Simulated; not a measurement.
Results of PBE (plane waves, PAW) for diamond.

Numerical settings: plane-wave cutoff 500 eV, 3×3×3 k mesh, gaussian smearing 0.02 eV, cell of 64 sites, scalar-relativistic PAW data made under PBE.

**Question.** Estimate the vacancy formation energy and vacancy formation energy before relaxation that the calculation returns.

**Answer.** 
- vacancy formation energy: 6.65 eV
- vacancy formation energy before relaxation: 7.50 eV

Note: the vacancy is neutral, without spin, and relaxed from the ideal cell, whose symmetry can bar a Jahn–Teller distortion; the defect's distortion and the cell size are not converged; energies are extrapolated to zero smearing, and mesh and cell size move such values by some tenths of an eV.

Computed values are for the static lattice.

The program is a quantum-chemistry and plane-wave code.
